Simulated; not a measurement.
Compare A (`C[C@@]1(F)C[C@H]1F`) with its isomer B (`F[C@@H]1CC[C@H]1F`).

Isolated molecules relaxed with PBE0-D4/def2-TZVP; ΔE leaves out vibrations. CBS: MP2 limit from def2 TZ/QZ plus the TZ coupled-cluster correction, frozen cores. DFT in def2-TZVPP. B3LYP here is the variant with VWN-RPA as its local correlation; programs differ in this.

A:

```xyz
12

C    -1.436    0.023   -0.337
C    -0.116   -0.470    0.149
F    -0.186   -1.740    0.663
C     1.168   -0.124   -0.543
C     0.864    0.417    0.819
F     0.572    1.741    0.943
H    -1.354    1.056   -0.675
H    -1.789   -0.593   -1.167
H    -2.171   -0.017    0.469
H     1.937   -0.883   -0.612
H     1.100    0.559   -1.381
H     1.411    0.031    1.672
```

B:

```xyz
12

F     1.6738   -0.3025    1.4822
C     0.4254   -0.1765    0.9333
C     0.0707   -1.0697   -0.2577
C    -0.7180    0.1303   -0.8265
C     0.1607    1.0271    0.0484
F    -0.4162    2.1277    0.6242
H    -0.3162   -0.2400    1.7354
H     0.9619   -1.2844   -0.8495
H    -0.4651   -1.9950   -0.0556
H    -0.7034    0.2992   -1.9014
H    -1.7484    0.1428   -0.4679
H     1.0747    1.3410   -0.4649
```

**Question.** Which isomer does CCSD(T)/CBS put lower? Give the gap. (Best estimate.)

**Answer.** Computed: B, by 35.5 kJ/mol.

**Question.** Give E(B) − E(A) in kJ/mol with CCSD(T)/def2-TZVPP, PBE0-D4, MP2/def2-TZVPP, r2SCAN-D4, B3LYP, HF/def2-TZVPP, B2PLYP. (Best estimate.)

**Answer.** Computed: CCSD(T)/def2-TZVPP -36.0, PBE0-D4 -31.4, MP2/def2-TZVPP -34.7, r2SCAN-D4 -24.7, B3LYP -26.7, HF/def2-TZVPP -33.8, B2PLYP -30.3. None reverses the order clearly.

Largest T1 diagnostic: 0.011.

From PBE to PBE0 (25 % exact exchange), in def2-TZVPP and without D4, E(B) − E(A) moves by −3.2 kJ/mol.

Wall-clock times of runs on species here (12 atoms): PBE0-D4/def2-TZVPP single point (2 runs), 1.1 to 3.1 s each; r2SCAN-D4/def2-TZVPP single point (2 runs), 1.6 to 5.5 s each; PBE0-D4/def2-TZVP relaxation (2 runs), 7.5 to 28 s each; PBE0-D4/def2-TZVP vibrational analysis, 68 s; CCSD(T)/def2-TZVPP single point (2 runs), 78 s to 5.3 min each. They ran on 4 threads of AMD EPYC 9R45 or Arm Neoverse V1. The hosts were shared, and the program was a development build.
